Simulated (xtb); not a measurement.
C₂H₇N, triplet, at the geometry of the source list (a higher spin typed on purpose: for a closed-shell molecule this is an excited state), atoms displaced at random by about 0.1 Å a coordinate; xtb 6.7.1 with GFN1-xTB.

Input for xtb:
```
$ xtb mol.xyz --gfn 1 --uhf 2 --opt --input xcontrol --json

# file mol.xyz
10

C      1.11865237     0.11688845     0.15541236
N     -0.06596710     0.24704357    -0.72817520
C     -1.09907844    -0.02387948    -0.04612766
H      1.28497118    -0.60307508     0.62545967
H      1.11080638     0.97576963     0.93274679
H      2.01128342     0.28130956    -0.37575683
H     -0.00292450    -0.31742617    -1.31708946
H     -1.18090133    -0.97448155     0.64038071
H     -2.11490162     0.00345127    -0.48281126
H     -1.36755317     0.62394722     0.69011625

# file xcontrol
$opt
  engine=inertial
$end
```

The log (banner, timings and long lists left out):

```
   ID    Z sym.   atoms
    1    6 C      1, 3
    2    7 N      2
    3    1 H      4-10

           -------------------------------------------------
          |                Calculation Setup                |
           -------------------------------------------------

           -------------------------------------------------
          |                 G F N 1 - x T B                 |
           -------------------------------------------------

          ...................................................
          :                      SETUP                      :
          :.................................................:
          :  # basis functions                  26          :
          :  # atomic orbitals                  26          :
          :  # shells                           20          :
          :  # electrons                        20          :
          :  # halogen bonds                     0          :
          :  max. iterations                   250          :
          :  Hamiltonian                  GFN1-xTB          :
          :  restarted?                      false          :
          :  GBSA solvation                  false          :
          :  PC potential                    false          :
          :  electronic temp.          300.0000000     K    :
          :  accuracy                    1.0000000          :
          :  -> integral cutoff          0.2500000E+02      :
          :  -> integral neglect         0.1000000E-07      :
          :  -> SCF convergence          0.1000000E-05 Eh   :
          :  -> wf. convergence          0.2000000E-04 e    :
          :  Broyden damping             0.4000000          :
          :  net charge                          0          :
          :  unpaired electrons                  2          :
          ...................................................

 iter      E             dE          RMSdq      gap      omega  full diag
   1    -10.9439212 -0.109439E+02  0.703E+00    0.22       0.0  T
   2    -11.0271105 -0.831893E-01  0.435E+00    0.20       1.0  T
   3    -10.9303611  0.967494E-01  0.261E+00    1.14       1.0  T
   4    -10.9955967 -0.652356E-01  0.148E+00    0.71       1.0  T
   5    -11.0152925 -0.196958E-01  0.106E+00    0.22       1.0  T
   6    -11.0267747 -0.114822E-01  0.866E-01    0.26       1.0  T
   7    -11.0506890 -0.239143E-01  0.440E-01    0.10       1.0  T
   8    -11.0554349 -0.474584E-02  0.252E-01    0.09       1.0  T
[...]
 * total energy  :   -10.9127082 Eh     change    :  -0.6734389E-06 Eh
 * total energy  :   -10.9127090 Eh     change    :  -0.8192256E-06 Eh
 * total energy  :   -10.9127099 Eh     change    :  -0.9211680E-06 Eh
 * total energy  :   -10.9127109 Eh     change    :  -0.9938565E-06 Eh
 * total energy  :   -10.9127120 Eh     change    :  -0.1050737E-05 Eh
 * total energy  :   -10.9127132 Eh     change    :  -0.1224818E-05 Eh
 * total energy  :   -10.9127146 Eh     change    :  -0.1438876E-05 Eh
 * total energy  :   -10.9127163 Eh     change    :  -0.1698197E-05 Eh
 * total energy  :   -10.9127183 Eh     change    :  -0.1981464E-05 Eh
 * total energy  :   -10.9127205 Eh     change    :  -0.2230515E-05 Eh
 * total energy  :   -10.9127229 Eh     change    :  -0.2378183E-05 Eh
 * total energy  :   -10.9127253 Eh     change    :  -0.2429619E-05 Eh
   *** GEOMETRY OPTIMIZATION CONVERGED AFTER 79 CYCLES ***
         :: total energy             -10.912725340840 Eh    ::
[...]
       ...                                ...                  ...
        26                          0.4678675              12.7313
      -------------------------------------------------------------
                  HL-Gap            0.0011769 Eh            0.0320 eV
             Fermi-level           -0.2937071 Eh           -7.9922 eV

  Mulliken/CM5 charges         n(s)   n(p)   n(d)
     1C     0.09202  0.00519   1.014  2.894  0.000
     2N    -0.12037 -0.49914   1.481  3.639  0.000
     3C     0.09181  0.00490   1.014  2.894  0.000
     4H    -0.02804  0.03248   1.028  0.000  0.000
     5H    -0.04113  0.02042   1.041  0.000  0.000
     6H    -0.03832  0.02267   1.038  0.000  0.000
     7H     0.15114  0.33744   0.849  0.000  0.000
     8H    -0.02728  0.03314   1.027  0.000  0.000
     9H    -0.03881  0.02227   1.039  0.000  0.000
    10H    -0.04101  0.02064   1.041  0.000  0.000

Wiberg/Mayer (AO) data.
largest (>0.10) Wiberg bond orders for each atom

 ---------------------------------------------------------------------------
     #   Z sym  total        # sym  WBO       # sym  WBO       # sym  WBO
 ---------------------------------------------------------------------------
     1   6 C    3.876 --     2 N    1.052     6 H    0.965     5 H    0.912
                             4 H    0.876
     2   7 N    3.196 --     1 C    1.052     3 C    1.052     7 H    0.891
     3   6 C    3.875 --     2 N    1.052     9 H    0.964    10 H    0.914
                             8 H    0.875
     4   1 H    1.088 --     1 C    0.876
     5   1 H    1.103 --     1 C    0.912
     6   1 H    1.051 --     1 C    0.965
     7   1 H    1.033 --     2 N    0.891
     8   1 H    1.084 --     3 C    0.875
     9   1 H    1.049 --     3 C    0.964
    10   1 H    1.101 --     3 C    0.914
 ---------------------------------------------------------------------------

Topologies differ in total number of bonds
Writing topology from bond orders to xtbtopo.mol

 dipole moment from electron density (au)
     X       Y       Z
   0.0367  -0.1475  -0.7088  total (Debye):    1.843

optimized geometry written to: xtbopt.xyz

           -------------------------------------------------
          | TOTAL ENERGY              -10.912725340840 Eh   |
          | GRADIENT NORM               0.000988041177 Eh/α |
          | HOMO-LUMO GAP               0.032025021893 eV   |
           -------------------------------------------------

normal termination of xtb
```
